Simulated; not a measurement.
Species: BH, net charge 0, singlet state. 
Structure (B3LYP-D3(BJ)/def2-TZVP minimum search):
```
B
H 1 1.2331
```

Basis-set convergence of Hartree-Fock and CCSD(T) correlation energies (hartree) with the program. Valence correlation only, unless marked. No spin-orbit coupling. No relativistic terms.

The Hartree-Fock reference is unstable (checked in the largest basis), which strains HF and MP2. 

| basis | functions | E(HF) | E(corr, CCSD(T)) |
|---|---|---|---|
| def2-SVPD | 28 | -25.09953 | -0.09096 |
| def2-TZVPPD | 54 | -25.13043 | -0.10049 |
| def2-QZVPPD | 96 | -25.13149 | -0.10357 |

Extrapolating the two largest sets (X = 3 and 4) as X^-3: E(corr) = (64·(-0.10357) - 27·(-0.10049))/37 = -0.1058 Eh, an estimate of the basis-set limit. The largest set recovers 97.9 % of it, the smallest 86.0 %.
